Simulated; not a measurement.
Ideal-gas functions of `OC1=COC1` at 400 K and 1 bar, from a frequency run at PBE0-D4/def2-TZVP.

Molar mass 72.06 g/mol, point group C1 (symmetry number 1), electronic degeneracy 1, moments of inertia 35.318, 110.18, 141.497 u Å². Harmonic wavenumbers (cm⁻¹, unscaled): 184, 335, 408, 421, 720, 823, 924, 998, 1001, 1064, 1122, 1181, 1252, 1318, 1338, 1476, 1779, 3072, 3133, 3265, 3842.

Use S(trans) = R[1.5 ln M + 2.5 ln T − 1.1517]; rotational temperatures θ = 24.2544 K / I; S(rot) = R[ln(√π/σ · √(T³/θAθBθC)) + 1.5]; for each mode x = 1.438777 ν̃/T, S = R[x/(eˣ − 1) − ln(1 − e⁻ˣ)] and H = RT x/(eˣ − 1); 1 cm⁻¹ = 0.0119627 kJ/mol; R = 8.31446 J/(mol·K).

Question: By hand: the entropy, in J/(mol·K).

Answer: Translation 168.3. Rotation: θ = 0.6867, 0.2201, 0.1714 K, giving 107.1. Vibration, mode by mode: 11.90, 7.25, 5.83, 5.62, 2.40, 1.79, 1.34, 1.08, 1.07, 0.89, 0.75, 0.63, 0.51, 0.42, 0.40, 0.26, 0.10, 0.00, 0.00, 0.00, 0.00, in all 42.2. Electronic 0.0. Sum 317.6 J/(mol·K).

Question: By hand: H − E and G − E in kJ/mol, counted from the electronic energy.

Answer: Zero-point energy ½ × 29656 × 0.0119627 = 177.4; thermal vibration 10.6; translation, rotation and pV give 4 RT = 13.3. H − E = 201.3 kJ/mol, and G − E = 201.3 − 400 × 317.6/1000 = 74.3 kJ/mol.

Vibration gives 13 % of the entropy. The sum counts one conformer and one mirror image; others add a mixing term.

Wall times of runs on this molecule (9 atoms): PBE0-D4/def2-TZVP relaxation, 38 s; PBE0-D4/def2-TZVP vibrational analysis, 2.3 min. They ran on 2 threads of Arm Neoverse V1. The hosts were shared with other jobs. The program was a development build.
